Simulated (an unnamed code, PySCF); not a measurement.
System: pyridine, C₅H₅N (charge 0, singlet). 
Structure (B3LYP-D3(BJ)/def2-TZVP (unnamed code) minimum search):
SMILES: c1ccncc1
```xyz
11

N     -0.0083    -0.0086     1.4115
C      0.0081     0.0084    -1.3785
C     -0.0095     1.1349     0.7265
C      0.0010    -1.1436     0.7127
C      0.0094    -1.1892    -0.6767
C     -0.0015     1.1973    -0.6623
H      0.0145     0.0150    -2.4610
H     -0.0171     2.0459     1.3156
H      0.0018    -2.0618     1.2907
H      0.0168    -2.1411    -1.1908
H     -0.0029     2.1554    -1.1648
```
Charge 0, spin multiplicity 1.

Total electronic energies in hartree. Cores are frozen in the correlated levels unless marked. No spin-orbit coupling. Non-relativistic. CBS marks a two-point X^-3 extrapolation of the correlation energy; Hartree-Fock from the larger set. The bracket is a focal-point correction in the basis named.

The Hartree-Fock reference is unstable (checked in the largest basis), which strains HF and MP2. 

```
level                                                     program  energy (Eh)
-------------------------------------------------  --------------  -----------
HF-D4/def2-TZVPD                                    PySCF + dftd4   -246.82208
r2SCAN/def2-TZVPD                                         unnamed   -248.22899
B3LYP-D3(BJ)/def2-TZVPD                           unnamed + dftd3          ___
r2SCAN0/def2-TZVPD                                        unnamed   -248.19817
MP2/6-31G*                                                unnamed   -247.48201
CCSD(T)/6-31G                                             unnamed   -247.18702
CCSD(T)/cc-pVTZ                                           unnamed   -247.83181
RI-MP2/CBS(cc-pVTZ,cc-pVQZ)+[CCSD(T)-MP2]/cc-pVDZ         unnamed    -247.9536
RI-MP2/CBS(cc-pVTZ,cc-pVQZ)+[CCSD(T)-MP2]/cc-pVTZ         unnamed    -247.9552
```

Task: Complete the blanks.

Result: 
- B3LYP-D3(BJ)/def2-TZVPD, energy (Eh): -248.39718
